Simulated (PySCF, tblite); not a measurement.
# C₅H₁₀: bond homolysis, part 4 of 4

tblite 0.8.0 and PySCF 2.14.0. Atoms count from 0.

## 30. Infrared spectrum with GFN2-xTB

Job settings and geometry (Å):

```
{"job": {"kind": "ir", "xc": "GFN2-xTB", "basis": "xTB"}, "charge": 0, "multiplicity": 2}
C      0.559934     0.171914    -0.885238
C     -0.413991     0.608342     0.067701
C     -1.320911    -0.402310     0.767574
C     -1.906261     0.511979    -0.246225
H      1.501681     0.674052    -0.979984
H      0.359524    -0.667545    -1.523058
H     -0.120208     1.461785     0.666968
H     -1.191057    -1.440973     0.505467
H     -1.540050    -0.232049     1.810514
H     -2.179789     0.103296    -1.206722
H     -2.535573     1.323316     0.086395
```

Log:

```text
mode    cm-1     km/mol
  1     259.8      2.43
  2     336.2      2.25
  3     378.6      0.04
  4     517.3     40.17
  5     799.9      0.20
  6     822.5      3.51
  7     856.4      0.00
  8     864.0      4.11
  9     904.5      0.57
 10    1043.3      4.17
 11    1043.9      1.71
 12    1068.2     12.92
 13    1085.8      0.50
 14    1155.5      0.10
 15    1212.3      1.01
 16    1246.6      1.19
 17    1341.7      1.63
 18    1423.9      0.07
 19    1426.4      0.02
 20    1466.9      0.07
 21    3044.0     28.58
 22    3085.1     16.48
 23    3086.1     20.89
 24    3095.4      8.30
 25    3113.6     55.54
 26    3135.7     27.21
 27    3179.9     43.88
ZPE 245.196  H(298)-E 260.143  G(298)-E 174.149 kJ/mol  S 288.43 J/(mol K)
```

The strongest bands and the atoms that carry them (share of the mass-weighted mode):

```csv
cm⁻¹,km/mol,atoms
517,40.2,"H5 45 %, C0 30 %, H4 18 %"
1068,12.9,"C1 20 %, C2 17 %, C3 17 %, H4 12 %"
3044,28.6,H6 91 %
3085,16.5,"H10 72 %, H9 18 %"
3086,20.9,"H8 74 %, H7 16 %"
3114,55.5,"H7 29 %, H9 28 %, H8 16 %, H10 15 %"
3136,27.2,"H5 65 %, H4 30 %"
3180,43.9,"H4 63 %, H5 27 %"
```

## 31. Geometry optimisation at PBE0-D3(BJ)/def2-SVP

This step treats C4H7 radical, labelled `[CH2]C1CC1` (the label fixes atoms and charge, not where charge and spin sit).

Settings changed since step 30:

```diff
@@ -1,2 +1,2 @@
-{"job": {"kind": "ir", "xc": "GFN2-xTB", "basis": "xTB"}, "charge": 0, "multiplicity": 2}
+{"job": {"xc": "PBE0", "basis": "def2-SVP", "d3": "d3bj", "grid": 1, "kind": "geom"}, "charge": 0, "multiplicity": 2}
 C      0.559934     0.171914    -0.885238
```

Log:

```text
step   0  E = -156.24645795  max force = 0.016266
step   1  E = -156.24809110  max force = 0.002240
step   2  E = -156.24810526  max force = 0.000091
optimisation converged
```

Run time: 22 s. Hardware: 1 thread of AMD EPYC, shared host.

Step by step:

```csv
step,energy from step 0 (eV),largest force component (eV/Å)
0,0.0000,0.8364
1,-0.0444,0.1152
2,-0.0448,0.0047
```

Distances of close pairs at the start and the end, largest changes first:

```csv
bond,before (Å),after (Å),change (Å)
C0–C1,1.431,1.456,+0.025
C0–H5,1.073,1.093,+0.020
C0–H4,1.071,1.091,+0.019
C3–H9,1.079,1.094,+0.014
C2–H7,1.079,1.094,+0.014
C2–H8,1.079,1.093,+0.014
C3–H10,1.079,1.093,+0.014
C1–H6,1.083,1.095,+0.011
```

Final coordinates:

```xyz
11

C     0.57198    0.16131   -0.89463
C    -0.42257    0.60357    0.07275
C    -1.32764   -0.39738    0.77319
C    -1.90742    0.52107   -0.24385
H     1.53230    0.66958   -0.99108
H     0.36734   -0.69272   -1.54573
H    -0.12838    1.46408    0.68180
H    -1.19779   -1.45036    0.50831
H    -1.55090   -0.22258    1.82924
H    -2.18252    0.10911   -1.21876
H    -2.54162    1.34613    0.09190
```

```csv
at the end point,value
point group (found at 0.08 Å tolerance),Cs
"rotational constants (GHz, main isotopes)","16.569, 6.632, 5.930"
dipole moment (D),0.38
⟨S²⟩,0.756
```

## 32. Single point (CH₃ radical): B3LYP-D3(BJ)/def2-TZVP

Geometry: PBE0-D3(BJ)/def2-SVP.

Job settings and geometry (Å):

```
{"job": {"kind": "sp", "xc": "B3LYP", "basis": "def2-TZVP", "d3": "d3bj", "grid": 2}, "charge": 0, "multiplicity": 2}
C      2.201613    -0.520109     0.198411
H      2.693335    -0.754011    -0.746304
H      1.598732    -1.276915     0.701179
H      2.313281     0.470296     0.640678
```

Log:

```text
coarse grid: 2952 points
cycle   1  E = -39.8523095218  dE = -1.868e-01  |g| = 1.276e-01  |ddm| = 8.240e-01
cycle   2  E = -39.8533922133  dE = -1.083e-03  |g| = 1.225e-01  |ddm| = 1.535e-01
cycle   3  E = -39.8614655535  dE = -8.073e-03  |g| = 1.121e-02  |ddm| = 8.548e-02
cycle   4  E = -39.8615600986  dE = -9.455e-05  |g| = 1.895e-03  |ddm| = 9.958e-03
cycle   5  E = -39.8615651892  dE = -5.091e-06  |g| = 3.969e-04  |ddm| = 3.041e-03
final grid: 27328 points
cycle   6  E = -39.8599158698  dE = -1.006e-05  |g| = 1.764e-03  |ddm| = 8.655e-03
cycle   7  E = -39.8599157076  dE =  1.622e-07  |g| = 1.856e-03  |ddm| = 2.274e-03
cycle   8  E = -39.8599174724  dE = -1.765e-06  |g| = 5.608e-05  |ddm| = 1.154e-03
cycle   9  E = -39.8599174768  dE = -4.383e-09  |g| = 1.679e-05  |ddm| = 9.292e-05
converged SCF energy = -39.8599174768
```

Run time: 1 s. Hardware: 1 thread of AMD EPYC, shared host.

## 33. Single point (C₄H₇ radical): B3LYP-D3(BJ)/def2-TZVP

Geometry: PBE0-D3(BJ)/def2-SVP.

Job settings and geometry (Å):

```
{"job": {"kind": "sp", "xc": "B3LYP", "basis": "def2-TZVP", "d3": "d3bj", "grid": 2}, "charge": 0, "multiplicity": 2}
C      0.571984     0.161308    -0.894627
C     -0.422574     0.603573     0.072751
C     -1.327639    -0.397376     0.773194
C     -1.907424     0.521069    -0.243848
H      1.532298     0.669576    -0.991081
H      0.367345    -0.692724    -1.545727
H     -0.128382     1.464077     0.681796
H     -1.197787    -1.450361     0.508313
H     -1.550899    -0.222584     1.829241
H     -2.182524     0.109107    -1.218758
H     -2.541618     1.346125     0.091895
```

Log:

```text
coarse grid: 8688 points
cycle   1  E = -156.5886922844  dE =  3.375e-01  |g| = 2.471e-01  |ddm| = 1.643e+00
cycle   2  E = -156.5784749418  dE =  1.022e-02  |g| = 2.942e-01  |ddm| = 5.790e-01
cycle   3  E = -156.6246811582  dE = -4.621e-02  |g| = 3.031e-02  |ddm| = 3.846e-01
cycle   4  E = -156.6250266749  dE = -3.455e-04  |g| = 1.853e-02  |ddm| = 4.326e-02
cycle   5  E = -156.6252032771  dE = -1.766e-04  |g| = 4.928e-03  |ddm| = 1.349e-02
cycle   6  E = -156.6252189343  dE = -1.566e-05  |g| = 1.294e-03  |ddm| = 9.004e-03
cycle   7  E = -156.6252203361  dE = -1.402e-06  |g| = 8.162e-04  |ddm| = 2.164e-03
final grid: 82440 points
cycle   8  E = -156.6189230772  dE = -4.139e-05  |g| = 3.684e-03  |ddm| = 2.876e-02
cycle   9  E = -156.6189184091  dE =  4.668e-06  |g| = 4.770e-03  |ddm| = 7.128e-03
cycle  10  E = -156.6189298526  dE = -1.144e-05  |g| = 3.636e-04  |ddm| = 3.783e-03
cycle  11  E = -156.6189299059  dE = -5.331e-08  |g| = 1.623e-04  |ddm| = 3.947e-04
cycle  12  E = -156.6189299194  dE = -1.353e-08  |g| = 3.204e-05  |ddm| = 1.872e-04
cycle  13  E = -156.6189299200  dE = -5.543e-10  |g| = 1.168e-05  |ddm| = 4.334e-05
converged SCF energy = -156.6189299200
```

It took 19 s on 1 thread of AMD EPYC, shared host.

## 34. Bond homolysis: B3LYP-D3(BJ)/def2-TZVP

This step combines the energies above: geometries from PBE0-D3(BJ)/def2-SVP, zero-point and thermal terms from GFN2-xTB.

Job settings and geometry (Å):

```
{"job": {"kind": "bd", "cap": 8, "geom": {"xc": "PBE0", "basis": "def2-SVP", "d3": "d3bj", "grid": 1}, "level": {"xc": "B3LYP", "basis": "def2-TZVP", "d3": "d3bj"}}, "charge": 0, "multiplicity": 1}
C      1.958518    -0.425532     0.055679
C      0.743396     0.074059    -0.711617
C     -0.365872     0.558364     0.188503
C     -1.339456    -0.419254     0.779897
C     -1.790752     0.548999    -0.275702
H      2.751874    -0.775581    -0.622298
H      1.689964    -1.260542     0.721893
H      2.386679     0.371330     0.684643
H      1.040422     0.888961    -1.394999
H      0.351624    -0.731654    -1.357129
H     -0.082195     1.394963     0.838502
H     -1.235274    -1.471230     0.496327
H     -1.680214    -0.266868     1.807340
H     -1.995816     0.155618    -1.275971
H     -2.443411     1.374509     0.020167
```

Output (the driver's rows laid out field by field):

```text
homolysis bond by bond, B3LYP-D3(BJ)/def2-TZVP // PBE0-D3(BJ)/def2-SVP

row 1
  atoms                   1 8
  elements                C H
  length                  1.1042
  fragments               formula C5H9, charge 0, multiplicity 2, smiles C[CH]C1CC1, kept yes, pieces 1, point_group C1, largest_spin C 0.887; formula H, charge 0, multiplicity 2, smiles [H], kept yes, pieces 1
  electronic              423.07
  zero_kelvin             383.15
  enthalpy                390.49
  free_energy             352.34

row 2
  atoms                   1 2
  elements                C C
  length                  1.5084
  fragments               formula C2H5, charge 0, multiplicity 2, smiles [CH2]C, kept yes, pieces 1, point_group Cs, largest_spin C 1.009; formula C3H5, charge 0, multiplicity 2, smiles [CH]1CC1, kept yes, pieces 1, point_group Cs, largest_spin C 0.944
  electronic              406.51
  zero_kelvin             373.49
  enthalpy                380.06
  free_energy             320.32

row 3
  atoms                   2 10
  elements                C H
  length                  1.0968
  fragments               formula C5H9, charge 0, multiplicity 2, smiles CC[C]1CC1, kept yes, pieces 1, point_group C1, largest_spin C 0.881; formula H, charge 0, multiplicity 2, smiles [H], kept yes, pieces 1
  electronic              459.72
  zero_kelvin             421.52
  enthalpy                428.47
  free_energy             390.95

row 4
  atoms                   3 11
  elements                C H
  length                  1.0945
  fragments               formula C5H9, charge 0, multiplicity 2, smiles CC[C@@H]1[CH]C1, kept yes, pieces 1, point_group C1, largest_spin C 0.943; formula H, charge 0, multiplicity 2, smiles [H], kept yes, pieces 1
  electronic              475.38
  zero_kelvin             437.2
  enthalpy                443.73
  free_energy             407.47

row 5
  atoms                   0 5
  elements                C H
  length                  1.1007
  fragments               formula C5H9, charge 0, multiplicity 2, smiles [CH2]CC1CC1, kept yes, pieces 1, point_group C1, largest_spin C 1.008; formula H, charge 0, multiplicity 2, smiles [H], kept yes, pieces 1
  electronic              447.51
  zero_kelvin             407.11
  enthalpy                414.54
  free_energy             376.27

row 6
  atoms                   0 1
  elements                C C
  length                  1.5215
  fragments               formula CH3, charge 0, multiplicity 2, smiles [CH3], kept yes, pieces 1, point_group D3h, largest_spin C 1.086; formula C4H7, charge 0, multiplicity 2, smiles [CH2]C1CC1, kept yes, pieces 1, point_group Cs, largest_spin C 0.939
  electronic              368.94
  zero_kelvin             332.31
  enthalpy                339.81
  free_energy             289.11
```

It took 12 min on 1 thread of AMD EPYC, shared host.

Some single points behind these values are not shown above.

Dissociation energies (kJ/mol, gas phase, 298 K for the thermal columns):

```csv
bond,fragments,electronic,enthalpy,free energy
C1–H8,C[CH]C1CC1 + [H],423.1,390.5,352.3
C1–C2,[CH2]C + [CH]1CC1,406.5,380.1,320.3
C2–H10,CC[C]1CC1 + [H],459.7,428.5,390.9
C3–H11,CC[C@@H]1[CH]C1 + [H],475.4,443.7,407.5
C0–H5,[CH2]CC1CC1 + [H],447.5,414.5,376.3
C0–C1,[CH3] + [CH2]C1CC1,368.9,339.8,289.1
```

## 35. What came out

This closing draws on all 4 parts.

| quantity | value |
| --- | --- |
| strongest single infrared mode (GFN2-xTB) | 3108 cm⁻¹, 88 km/mol |
| zero-point energy (GFN2-xTB) | 85.7 kcal/mol |
| point group | C1 |
| rotational constants (main isotopes) | 11.92, 3.12, 2.81 GHz |
| bond enthalpy (ΔH), C1–H8 (B3LYP-D3(BJ)/def2-TZVP) | 390.5 kJ/mol |
| bond enthalpy (ΔH), C1–C2 (B3LYP-D3(BJ)/def2-TZVP) | 380.1 kJ/mol |
| bond enthalpy (ΔH), C2–H10 (B3LYP-D3(BJ)/def2-TZVP) | 428.5 kJ/mol |
| bond enthalpy (ΔH), C3–H11 (B3LYP-D3(BJ)/def2-TZVP) | 443.7 kJ/mol |
| bond enthalpy (ΔH), C0–H5 (B3LYP-D3(BJ)/def2-TZVP) | 414.5 kJ/mol |
| bond enthalpy (ΔH), C0–C1 (B3LYP-D3(BJ)/def2-TZVP) | 339.8 kJ/mol |

**Reading.** No mode is imaginary among the 39: a minimum at this level. The strongest single mode, at 3108 cm⁻¹, has its largest shares on H12, H14, H11 and H13 (the list is cut at 4 atoms). Unscaled tight-binding wavenumbers are off by several per cent, some by more. Its intensities can rank the bands wrongly. Relaxing lowered the energy by 0.039 eV in 3 steps; the close pair that moved most is C3–H11, from 1.080 to 1.094 Å (PBE0/def2-SVP). At B3LYP-D3(BJ)/def2-TZVP the bond enthalpy (ΔH) runs from 339.8 kJ/mol (C0–C1) to 443.7 kJ/mol (C3–H11).
